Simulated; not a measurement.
MoAu: from a trial structure to a relaxed crystal

Computed with an electronic-structure code, DFT PBE, scalar-relativistic, plane waves, PAW. Cutoff 420 eV, Γ-centred k mesh, Gaussian smearing, no spin polarisation in the final step.

MoAu was placed on the zinc blende structure type (F-43m, No. 216), with Mo in place of Zn, Au in place of S, at a guessed volume.

```
Mo Au
1.0
     0.00000    2.64525    2.64525
     2.64525    0.00000    2.64525
     2.64525    2.64525    0.00000
Mo Au
1 1
Direct
  0.00000 0.00000 0.00000
  0.75000 0.75000 0.75000
```

Cell and atoms relax at zero pressure; the relaxation can't lower the symmetry of the start. After a coarse first stage the cell is made exact in the group found at 0.06 Å.

The zero of energy is the elements' standard structures at the same level; no fitted shifts are applied.

(1) Describe the relaxed structure.

(2) What are its volume, energy, density and gap?

Results:

(1) It keeps F-43m (No. 216). The result has the zinc blende structure. Conventional cell: a = 5.813 Å. Around Mo lie 4 Au at 2.52 Å; Au has 4 Mo at 2.52 Å.

Space group F-43m (No. 216). a = 5.813 Å, b = 5.813 Å, c = 5.813 Å, α = 90.00°, β = 90.00°, γ = 90.00°
```csv
atom,site,symmetry,x,y,z
Mo,4a,-43m,0.0000,0.0000,0.0000
Au,4c,-43m,0.2500,0.2500,0.2500
```

(2) The volume per atom is 24.55 Å³. The density is 9.91 g/cm³ and the energy over the elements is 1.64 eV/atom. The gap on the 16×16×16 mesh is 0 eV (a metal).

The final run used a 16×16×16 mesh on its 2-atom cell and 0.10 eV smearing. For metals, differences of a few meV/atom aren't resolved. Spin–orbit coupling is left out. A structure relaxed within its symmetry needn't be a true minimum.

Cost: 3 runs of about 0.83 core-minutes in all, on Arm Neoverse V1 (shared hosts).